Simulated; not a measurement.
The gradient vanishes at this geometry of hydrogen sulfide (point group C2v).

```xyz
3

S     -0.0209     0.6349    -0.0064
H     -0.9675    -0.3496     0.0131
H      0.9884    -0.2853    -0.0067
```
Charge 0, spin multiplicity 1.

### Question
A frequency calculation with PBE/cc-pVDZ, unrestricted follows. What does it show?

### Answer
Minimum. Harmonic wavenumbers (cm⁻¹): 1146, 2617, 2639. No other multiplicity that converged ends lower. At this point <S²> = 0.00.
